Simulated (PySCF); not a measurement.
C4H7N.
Atom-mapped SMILES: `[CH3:1][C:2]1=[N:3][C@H:4]1[CH3:5]` (hydrogens: H6, H7, H8 on C1; H9 on C4; H10, H11, H12 on C5)

Geometry (PBE0-D3(BJ)/def2-SVP, Å), atoms numbered from 1 in this order:
```xyz
12
C4H7N angstrom
C      1.771    0.459    0.009
C      0.496   -0.019    0.565
N     -0.107   -0.122    1.661
C     -0.825   -0.594    0.408
C     -2.014    0.182   -0.092
H      1.588    1.246   -0.739
H      2.416    0.855    0.806
H      2.291   -0.362   -0.510
H     -0.915   -1.687    0.312
H     -2.940   -0.153    0.401
H     -2.147    0.051   -1.178
H     -1.893    1.257    0.110
```

The closed-shell ground state was solved at several levels (PySCF, density fitting, gas phase, non-relativistic).

| level | basis functions | total energy (Eh) | HOMO (eV) | LUMO (eV) | gap (eV) | dipole (D) |
| --- | --- | --- | --- | --- | --- | --- |
| PBE0/def2-SVPD | 156 | -210.9311 | -7.34 | -0.08 | 7.26 | 2.70 |
| PBE0/pcSseg-1 | 120 | -211.0454 | -7.27 | 0.06 | 7.33 | 2.73 |
| B3LYP/pcSseg-2 | 278 | -211.4135 | -7.09 | -0.33 | 6.76 | 2.71 |

Question: Estimate the row for B3LYP/pcJ-1, a basis of 205 functions; the other rows only guide the guess.

Answer: Total energy -211.3392 Eh, HOMO -7.03 eV, LUMO -0.20 eV, gap 6.83 eV, dipole 2.70 D.

Question: Over all these levels, which gives the widest orbital gap and which the narrowest?

Answer: PBE0/pcSseg-1 (global hybrid, 25 % exact exchange) has the widest, 7.33 eV, and B3LYP/pcSseg-2 (global hybrid, 20 % exact exchange) the narrowest, 6.76 eV. Functional and basis both differ between the two, so the spread mixes both effects.

Question: How far do the dipole and the HOMO energy spread over the levels?

Answer: The dipole runs from 2.70 to 2.73 D (mean 2.71 D) and the HOMO from -7.34 to -7.03 eV.

Wall-clock times with 12 atoms in the input: PBE0/pcSseg-1 NMR shielding, 8.9 s; B3LYP/pcJ-1 indirect spin-spin coupling, 19 s; B3LYP/pcSseg-2 NMR shielding, 26 s; TDDFT PBE0/def2-SVPD, 36 s. They ran on one thread (processor not recorded). The times give a sense of scale, and aren't a controlled comparison.
